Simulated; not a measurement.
# Nudged elastic band run: C2H4FNO

The input (input.yaml):

```yaml
crystal:
  periodic: [false, false, false]
  atoms:
    - { symbol: O, position_ang: [-0.171324, 0.350024, 1.963691] }
    - { symbol: C, position_ang: [-0.524732, 0.074294, 0.629824] }
    - { symbol: "N", position_ang: [0.60214, 0.334683, -0.264055] }
    - { symbol: C, position_ang: [0.73088, -0.310794, -1.337805] }
    - { symbol: F, position_ang: [-0.131862, -1.280454, -1.777178] }
    - { symbol: H, position_ang: [0.255639, 1.231195, 1.947003] }
    - { symbol: H, position_ang: [-1.37573, 0.706829, 0.26785] }
    - { symbol: H, position_ang: [-0.856271, -0.985676, 0.605195] }
    - { symbol: H, position_ang: [1.559861, -0.166502, -2.051825] }
basis:
  gaussian: { orbitals: cc-pVDZ }
hamiltonian:
  xc: pbe
neb:
  order_check: false
  images: 7
  f_tol: 0.03
  max_iterations: 60
  max_displacement: 0.02
  optimiser: fire
  final_atoms:
    - { symbol: O, position_ang: [0.11542476, 0.24317049, 1.56735695] }
    - { symbol: C, position_ang: [-0.84316245, -0.10676847, 0.59527434] }
    - { symbol: "N", position_ang: [-0.37568968, -0.57965429, -0.70142694] }
    - { symbol: C, position_ang: [0.72939261, -0.26785573, -1.2078504] }
    - { symbol: F, position_ang: [1.68169721, 0.57173862, -0.642943] }
    - { symbol: H, position_ang: [0.70039345, 0.91424483, 1.16171899] }
    - { symbol: H, position_ang: [-1.56167604, 0.72148454, 0.36155149] }
    - { symbol: H, position_ang: [-1.43998225, -0.92744099, 1.04265319] }
    - { symbol: H, position_ang: [1.08220338, -0.61532, -2.1936346] }
  initial_path:
    images:
      - { positions_ang: [[-0.171324, 0.350024, 1.963691], [-0.524732, 0.074294, 0.629824], [0.60214, 0.334683, -0.264055], [0.73088, -0.310794, -1.337805], [-0.131862, -1.280454, -1.777178], [0.255639, 1.231195, 1.947003], [-1.37573, 0.706829, 0.26785], [-0.856271, -0.985676, 0.605195], [1.559861, -0.166502, -2.051825]] }
      - { positions_ang: [[-0.24642036, 0.47268817, 1.88059907], [-0.51718335, 0.00599754, 0.64198878], [0.64275393, 0.17462758, -0.19916754], [0.73904548, -0.29383179, -1.32316486], [-0.22205277, -0.95932454, -1.80045718], [0.28584849, 1.24058939, 1.83753756], [-1.34881586, 0.52574706, 0.19088155], [-0.81168245, -1.01322636, 0.76174188], [1.5671079, -0.19966805, -2.00725927]] }
      - { positions_ang: [[-0.32151672, 0.59535234, 1.79750714], [-0.5096347, -0.06229892, 0.65415357], [0.68336786, 0.01457217, -0.13428008], [0.74721095, -0.27686958, -1.30852472], [-0.31224354, -0.63819508, -1.82373636], [0.31605797, 1.24998378, 1.72807213], [-1.32190173, 0.34466512, 0.1139131], [-0.76709389, -1.04077673, 0.91828876], [1.57435479, -0.23283409, -1.96269353]] }
      - { positions_ang: [[-0.39661308, 0.71801651, 1.71441521], [-0.50208605, -0.13059538, 0.66631835], [0.72398179, -0.14548325, -0.06939263], [0.75537643, -0.25990737, -1.29388458], [-0.4024343, -0.31706562, -1.84701553], [0.34626746, 1.25937817, 1.61860669], [-1.29498759, 0.16358318, 0.03694464], [-0.72250534, -1.06832709, 1.07483565], [1.58160169, -0.26600014, -1.9181278]] }
      - { positions_ang: [[-0.47170944, 0.84068068, 1.63132328], [-0.4945374, -0.19889185, 0.67848313], [0.76459572, -0.30553866, -0.00450517], [0.7635419, -0.24294517, -1.27924444], [-0.49262507, 0.00406384, -1.87029471], [0.37647694, 1.26877255, 1.50914125], [-1.26807345, -0.01749876, -0.04002381], [-0.67791679, -1.09587745, 1.23138253], [1.58884858, -0.29916619, -1.87356206]] }
      - { positions_ang: [[-0.32492589, 0.69130313, 1.6153317], [-0.58169366, -0.175861, 0.65768093], [0.47952437, -0.37406757, -0.17873561], [0.75500458, -0.24917281, -1.26139593], [0.0509555, 0.14598253, -1.56345678], [0.45745607, 1.18014062, 1.42228569], [-1.3414741, 0.16724707, 0.06037001], [-0.86843315, -1.05376834, 1.18420019], [1.46218728, -0.37820464, -1.9535802]] }
      - { positions_ang: [[-0.17814234, 0.54192558, 1.59934011], [-0.66884993, -0.15283016, 0.63687874], [0.19445302, -0.44259648, -0.35296605], [0.74646726, -0.25540045, -1.24354742], [0.59453607, 0.28790123, -1.25661886], [0.5384352, 1.09150869, 1.33543012], [-1.41487475, 0.35199289, 0.16076384], [-1.05894952, -1.01165922, 1.13701786], [1.33552598, -0.4572431, -2.03359833]] }
      - { positions_ang: [[-0.03135879, 0.39254804, 1.58334853], [-0.75600619, -0.12979931, 0.61607654], [-0.09061833, -0.51112538, -0.5271965], [0.73792994, -0.26162809, -1.22569891], [1.13811664, 0.42981993, -0.94978093], [0.61941432, 1.00287676, 1.24857455], [-1.48827539, 0.53673871, 0.26115766], [-1.24946588, -0.9695501, 1.08983552], [1.20886468, -0.53628155, -2.11361647]] }
      - { positions_ang: [[0.11542476, 0.24317049, 1.56735695], [-0.84316245, -0.10676847, 0.59527434], [-0.37568968, -0.57965429, -0.70142694], [0.72939261, -0.26785573, -1.2078504], [1.68169721, 0.57173862, -0.642943], [0.70039345, 0.91424483, 1.16171899], [-1.56167604, 0.72148454, 0.36155149], [-1.43998225, -0.92744099, 1.04265319], [1.08220338, -0.61532, -2.1936346]] }
```

Command:

```bash
$ dft run input.yaml --threads 1 --pin off --max-ram 2048MiB --backend cpu --events-out ev --progress --plain --runs-dir out
```

Output, in part (warnings, iteration lines):

```
NEB end point (image 0): max|allowed force component| = 4.048e-3 eV/Å (the criterion of neb.relax_end_points is 1.000e-2)
NEB end point (image 8): max|allowed force component| = 1.082e-2 eV/Å (the criterion of neb.relax_end_points is 1.000e-2)
NEB iter   1: max|band force component| = 7.526e2 eV/Å  barrier→ = 136.0038 eV  barrier← = 136.0101 eV  Δτ_max = 0.0200 Å  (253 SCF iters)
NEB iter   2: max|band force component| = 5.928e2 eV/Å  barrier→ = 109.9947 eV  barrier← = 110.0010 eV  Δτ_max = 0.0200 Å  (176 SCF iters)
NEB iter   3: max|band force component| = 4.701e2 eV/Å  barrier→ = 89.7637 eV  barrier← = 89.7700 eV  Δτ_max = 0.0200 Å  (177 SCF iters)
NEB iter   4: max|band force component| = 3.759e2 eV/Å  barrier→ = 73.9381 eV  barrier← = 73.9444 eV  Δτ_max = 0.0200 Å  (175 SCF iters)
NEB iter   5: max|band force component| = 3.028e2 eV/Å  barrier→ = 61.4680 eV  barrier← = 61.4743 eV  Δτ_max = 0.0200 Å  (179 SCF iters)
NEB iter   6: max|band force component| = 2.455e2 eV/Å  barrier→ = 51.5668 eV  barrier← = 51.5731 eV  Δτ_max = 0.0200 Å  (177 SCF iters)
NEB iter   7: max|band force component| = 2.003e2 eV/Å  barrier→ = 43.6449 eV  barrier← = 43.6512 eV  Δτ_max = 0.0200 Å  (177 SCF iters)
NEB iter   8: max|band force component| = 1.646e2 eV/Å  barrier→ = 37.2548 eV  barrier← = 37.2611 eV  Δτ_max = 0.0200 Å  (172 SCF iters)
NEB iter   9: max|band force component| = 1.362e2 eV/Å  barrier→ = 32.0553 eV  barrier← = 32.0617 eV  Δτ_max = 0.0200 Å  (180 SCF iters)
NEB iter  10: max|band force component| = 1.135e2 eV/Å  barrier→ = 27.7865 eV  barrier← = 27.7928 eV  Δτ_max = 0.0200 Å  (182 SCF iters)
NEB iter  11: max|band force component| = 9.519e1 eV/Å  barrier→ = 24.2498 eV  barrier← = 24.2561 eV  Δτ_max = 0.0200 Å  (185 SCF iters)
NEB iter  12: max|band force component| = 8.030e1 eV/Å  barrier→ = 21.2934 eV  barrier← = 21.2997 eV  Δτ_max = 0.0200 Å  (186 SCF iters)
NEB iter  13: max|band force component| = 6.812e1 eV/Å  barrier→ = 18.8007 eV  barrier← = 18.8070 eV  Δτ_max = 0.0200 Å  (186 SCF iters)
NEB iter  14: max|band force component| = 5.808e1 eV/Å  barrier→ = 16.6811 eV  barrier← = 16.6874 eV  Δτ_max = 0.0200 Å  (195 SCF iters)
NEB iter  15: max|band force component| = 4.975e1 eV/Å  barrier→ = 14.8641 eV  barrier← = 14.8704 eV  Δτ_max = 0.0200 Å  (195 SCF iters)
NEB iter  16: max|band force component| = 4.279e1 eV/Å  barrier→ = 13.2936 eV  barrier← = 13.2999 eV  Δτ_max = 0.0200 Å  (195 SCF iters)
NEB iter  17: max|band force component| = 3.695e1 eV/Å  barrier→ = 11.9250 eV  barrier← = 11.9313 eV  Δτ_max = 0.0200 Å  (212 SCF iters)
NEB iter  18: max|band force component| = 3.201e1 eV/Å  barrier→ = 10.7221 eV  barrier← = 10.7284 eV  Δτ_max = 0.0200 Å  (221 SCF iters)
NEB iter  19: max|band force component| = 2.781e1 eV/Å  barrier→ = 9.6556 eV  barrier← = 9.6620 eV  Δτ_max = 0.0200 Å  (219 SCF iters)
NEB iter  20: max|band force component| = 2.423e1 eV/Å  barrier→ = 8.7017 eV  barrier← = 8.7080 eV  Δτ_max = 0.0200 Å  (222 SCF iters)
NEB iter  21: max|band force component| = 2.114e1 eV/Å  barrier→ = 7.8410 eV  barrier← = 7.8474 eV  Δτ_max = 0.0200 Å  (221 SCF iters)
NEB iter  22: max|band force component| = 1.847e1 eV/Å  barrier→ = 7.0582 eV  barrier← = 7.0645 eV  Δτ_max = 0.0200 Å  (222 SCF iters)
NEB iter  23: max|band force component| = 1.615e1 eV/Å  barrier→ = 6.3408 eV  barrier← = 6.3472 eV  Δτ_max = 0.0200 Å  (221 SCF iters)
NEB iter  24: max|band force component| = 1.411e1 eV/Å  barrier→ = 5.6794 eV  barrier← = 5.6858 eV  Δτ_max = 0.0200 Å  (221 SCF iters)
NEB iter  25: max|band force component| = 1.231e1 eV/Å  barrier→ = 5.0664 eV  barrier← = 5.0727 eV  Δτ_max = 0.0200 Å  (219 SCF iters)
NEB iter  26: max|band force component| = 1.107e1 eV/Å  barrier→ = 4.4958 eV  barrier← = 4.5021 eV  Δτ_max = 0.0200 Å  (221 SCF iters)
NEB iter  27: max|band force component| = 1.020e1 eV/Å  barrier→ = 3.9627 eV  barrier← = 3.9691 eV  Δτ_max = 0.0200 Å  (220 SCF iters)
NEB iter  28: max|band force component| = 9.369e0 eV/Å  barrier→ = 3.4778 eV  barrier← = 3.4842 eV  Δτ_max = 0.0200 Å  (220 SCF iters)
NEB iter  29: max|band force component| = 8.573e0 eV/Å  barrier→ = 3.0468 eV  barrier← = 3.0531 eV  Δτ_max = 0.0200 Å  (221 SCF iters)
NEB iter  30: max|band force component| = 7.805e0 eV/Å  barrier→ = 2.6609 eV  barrier← = 2.6672 eV  Δτ_max = 0.0200 Å  (222 SCF iters)
NEB iter  31: max|band force component| = 7.056e0 eV/Å  barrier→ = 2.3136 eV  barrier← = 2.3199 eV  Δτ_max = 0.0200 Å  (221 SCF iters)
NEB iter  32: max|band force component| = 6.317e0 eV/Å  barrier→ = 2.0002 eV  barrier← = 2.0066 eV  Δτ_max = 0.0200 Å  (222 SCF iters)
NEB iter  33: max|band force component| = 5.584e0 eV/Å  barrier→ = 1.7173 eV  barrier← = 1.7236 eV  Δτ_max = 0.0200 Å  (224 SCF iters)
NEB iter  34: max|band force component| = 4.852e0 eV/Å  barrier→ = 1.4622 eV  barrier← = 1.4685 eV  Δτ_max = 0.0200 Å  (223 SCF iters)
NEB iter  35: max|band force component| = 4.119e0 eV/Å  barrier→ = 1.2332 eV  barrier← = 1.2395 eV  Δτ_max = 0.0200 Å  (224 SCF iters)
NEB iter  36: max|band force component| = 3.385e0 eV/Å  barrier→ = 1.0288 eV  barrier← = 1.0352 eV  Δτ_max = 0.0200 Å  (223 SCF iters)
NEB iter  37: max|band force component| = 2.653e0 eV/Å  barrier→ = 0.8480 eV  barrier← = 0.8543 eV  Δτ_max = 0.0200 Å  (225 SCF iters)
NEB iter  38: max|band force component| = 1.929e0 eV/Å  barrier→ = 0.6893 eV  barrier← = 0.6956 eV  Δτ_max = 0.0200 Å  (225 SCF iters)
NEB iter  39: max|band force component| = 1.477e0 eV/Å  barrier→ = 0.5508 eV  barrier← = 0.5571 eV  Δτ_max = 0.0200 Å  (227 SCF iters)
NEB iter  40: max|band force component| = 1.101e0 eV/Å  barrier→ = 0.4314 eV  barrier← = 0.4377 eV  Δτ_max = 0.0187 Å  (227 SCF iters)
NEB iter  41: max|band force component| = 8.415e-1 eV/Å  barrier→ = 0.3544 eV  barrier← = 0.3607 eV  Δτ_max = 0.0200 Å  (229 SCF iters)
NEB iter  42: max|band force component| = 6.097e-1 eV/Å  barrier→ = 0.2931 eV  barrier← = 0.2995 eV  Δτ_max = 0.0122 Å  (229 SCF iters)
NEB iter  43: max|band force component| = 5.058e-1 eV/Å  barrier→ = 0.2629 eV  barrier← = 0.2693 eV  Δτ_max = 0.0200 Å  (220 SCF iters)
NEB iter  44: max|band force component| = 3.835e-1 eV/Å  barrier→ = 0.2225 eV  barrier← = 0.2288 eV  CI = image 6  Δτ_max = 0.0072 Å  (227 SCF iters)
NEB iter  45: max|band force component| = 3.573e-1 eV/Å  barrier→ = 0.2096 eV  barrier← = 0.2159 eV  CI = image 6  Δτ_max = 0.0136 Å  (201 SCF iters)
NEB iter  46: max|band force component| = 3.008e-1 eV/Å  barrier→ = 0.1893 eV  barrier← = 0.1957 eV  CI = image 6  Δτ_max = 0.0182 Å  (219 SCF iters)
NEB iter  47: max|band force component| = 2.253e-1 eV/Å  barrier→ = 0.1698 eV  barrier← = 0.1761 eV  CI = image 6  Δτ_max = 0.0200 Å  (228 SCF iters)
NEB iter  48: max|band force component| = 2.341e-1 eV/Å  barrier→ = 0.1590 eV  barrier← = 0.1653 eV  CI = image 5  Δτ_max = 0.0048 Å  (226 SCF iters)
NEB iter  49: max|band force component| = 2.075e-1 eV/Å  barrier→ = 0.1578 eV  barrier← = 0.1641 eV  CI = image 5  Δτ_max = 0.0092 Å  (199 SCF iters)
NEB iter  50: max|band force component| = 1.724e-1 eV/Å  barrier→ = 0.1555 eV  barrier← = 0.1618 eV  CI = image 5  Δτ_max = 0.0128 Å  (210 SCF iters)
NEB iter  51: max|band force component| = 1.414e-1 eV/Å  barrier→ = 0.1523 eV  barrier← = 0.1586 eV  CI = image 5  Δτ_max = 0.0151 Å  (218 SCF iters)
NEB iter  52: max|band force component| = 1.246e-1 eV/Å  barrier→ = 0.1485 eV  barrier← = 0.1549 eV  CI = image 5  Δτ_max = 0.0159 Å  (220 SCF iters)
NEB iter  53: max|band force component| = 1.398e-1 eV/Å  barrier→ = 0.1442 eV  barrier← = 0.1506 eV  CI = image 5  Δτ_max = 0.0153 Å  (217 SCF iters)
NEB iter  54: max|band force component| = 1.567e-1 eV/Å  barrier→ = 0.1395 eV  barrier← = 0.1458 eV  CI = image 5  Δτ_max = 0.0169 Å  (225 SCF iters)
NEB iter  55: max|band force component| = 1.249e-1 eV/Å  barrier→ = 0.1340 eV  barrier← = 0.1403 eV  CI = image 5  Δτ_max = 0.0188 Å  (225 SCF iters)
NEB iter  56: max|band force component| = 3.380e-1 eV/Å  barrier→ = 0.1317 eV  barrier← = 0.1380 eV  CI = image 4  Δτ_max = 0.0200 Å  (222 SCF iters)
NEB iter  57: max|band force component| = 4.096e-1 eV/Å  barrier→ = 0.1304 eV  barrier← = 0.1367 eV  CI = image 4  Δτ_max = 0.0123 Å  (227 SCF iters)
NEB iter  58: max|band force component| = 2.478e-1 eV/Å  barrier→ = 0.1298 eV  barrier← = 0.1362 eV  CI = image 4  Δτ_max = 0.0200 Å  (174 SCF iters)
NEB iter  59: max|band force component| = 2.128e-1 eV/Å  barrier→ = 0.1289 eV  barrier← = 0.1352 eV  CI = image 4  Δτ_max = 0.0061 Å  (204 SCF iters)
NEB iter  60: max|band force component| = 2.145e-1 eV/Å  barrier→ = 0.1284 eV  barrier← = 0.1347 eV  CI = image 4  Δτ_max = 0.0067 Å  (185 SCF iters)
Error: NEB band did not converge after 60 iterations: max|band force component| = 2.14e-1 eV/Å (threshold 3.0e-2); raise `neb.max_iterations` in a new run, which can start from the last band evaluated (`neb.initial_path`, with `crystal.atoms` and `neb.final_atoms` set to its first and last images), …
```

It did not converge within its limit. The band didn't meet its force threshold, so its energies are provisional: the largest band force was still 0.21 eV/Å, and over the last iterations the top stayed at 0.13 eV.

Final band (atoms are numbered from 1 in the order of the input):

| image | path coordinate (Å) | energy (kJ/mol) | dihedral O1–C2–N3–C4 (°) |
| --- | --- | --- | --- |
| 0 | 0.00 | 0.0 | 151 |
| 1 | 0.55 | 1.2 | 174 |
| 2 | 1.11 | 3.6 | -163 |
| 3 | 1.67 | 7.4 | -140 |
| 4 | 2.23 | 12.4 | -120 |
| 5 | 2.85 | 11.8 | -106 |
| 6 | 3.52 | 11.7 | -83 |
| 7 | 4.22 | 3.9 | -56 |
| 8 | 4.93 | -0.6 | -27 |

Run time: 17 min on 1 thread of Arm Neoverse V1 (shared host), peak memory 0.13 GiB.
